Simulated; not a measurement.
C4H7FO, SMILES `FC1CCOC1`. The species carries charge 0 and has multiplicity 1.

Cartesian coordinates in Å:
```
F 0.143 -1.768 0.900
C -0.631 -0.753 0.344
C -0.074 -0.389 -1.016
C 1.016 0.597 -0.635
O 0.461 1.348 0.430
C -0.446 0.527 1.146
H -1.661 -1.115 0.330
H -0.848 0.110 -1.606
H 0.276 -1.268 -1.558
H 1.921 0.068 -0.307
H 1.285 1.291 -1.433
H -0.055 0.281 2.139
H -1.389 1.070 1.264
```

(1) List the harmonic frequencies (cm⁻¹, unscaled) at PBE0-D4/def2-TZVP. (An estimate is asked.)

(2) Is this a minimum?

(3) Give the ideal-gas thermochemistry at 298.15 K and 1 bar (rigid rotor, harmonic oscillator; point group C1, symmetry number 1).

Results:

(1) Computed: 70, 207, 399, 418, 650, 757, 863, 876, 934, 955, 989, 1015, 1075, 1147, 1148, 1196, 1239, 1260, 1311, 1324, 1356, 1374, 1408, 1461, 1498, 1518, 3017, 3045, 3077, 3087, 3109, 3118, 3147.

(2) Yes, all 33 modes are real.

(3) Zero-point energy 287.4 kJ/mol; H(298) − E = 304.2 kJ/mol; entropy 315.5 J/(mol·K), of which translation 165.0, rotation 109.2, vibration 41.3; G(298) − E = 210.2 kJ/mol. Modes under 100 cm⁻¹ are hindered rotations or soft bends, so the harmonic entropy is rough.

Wall-clock times of runs on this molecule (13 atoms): PBE0-D4/def2-TZVP relaxation, 47 s; PBE0-D4/def2-TZVP vibrational analysis, 4.8 min. They ran on 4 threads of AMD EPYC 7R43. The hosts were shared with other jobs. The program was a development build.
